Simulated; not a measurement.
One start relaxed at several levels (unnamed code in def2-TZVP; correlated levels with the program's default frozen cores; the program runs unrestricted): AlH, multiplicity 3.

```xyz
2

Al     0.8054    -0.0092    -0.0066
H     -0.8054     0.0092     0.0066
```
Charge 0, spin multiplicity 3.

CCSD(T) started from a stationary point reached with PBE0/def2-TZVP. Bonds are judged by distance (1.2 times the sum of covalent radii, 1.32 for bridging hydrogen, 1.5 where pieces are held stiffly; atoms across a flat four-ring of two O, N, S or halogen bridges, and doubly bridged s-block atoms, are not joined).

The multiplicity alone is fixed; the levels may sit in different spatial states.

```
level         first stationary point  lowering from it (kcal/mol)  final structure  point group  Al–H bonds (Å)  lowest mode (cm⁻¹)  rough cost (core-s, shared machine)
------------  ----------------------  ---------------------------  ---------------  -----------  --------------  ------------------  -----------------------------------
PBE                          minimum                          0.0       same bonds          C∞v           1.619                1709                                    5
r2SCAN                       minimum                          0.0       same bonds          C∞v           1.602                1784                                    8
B3LYP (VWN5)                 minimum                          0.0       same bonds          C∞v           1.607                1731                                    6
PBE0                         minimum                          0.0       same bonds          C∞v           1.605                1777                                    6
CCSD(T)                      minimum                          0.0       same bonds          C∞v               ?                   ?        20 (from a pre-relaxed start)
```

Question: Estimate the withheld CCSD(T) entries.

Answer: 
- CCSD(T), Al–H bonds (Å): 1.601
- CCSD(T), lowest mode (cm⁻¹): 1789

PBE: At this level the state lies 39.2 kcal/mol above the end found at multiplicity 1.
PBE, r2SCAN, B3LYP (VWN5), PBE0: At the end point <S²> = 2.00.
r2SCAN: At this level the state lies 34.4 kcal/mol above the end found at multiplicity 1.
B3LYP (VWN5): At this level the state lies 43.7 kcal/mol above the end found at multiplicity 1.
PBE0: At this level the state lies 38.5 kcal/mol above the end found at multiplicity 1.
CCSD(T): At this level the state lies 42.9 kcal/mol above the end found at multiplicity 1, a state with doubts of its own.
CCSD(T): At the end point <S²> of the reference = 2.01.
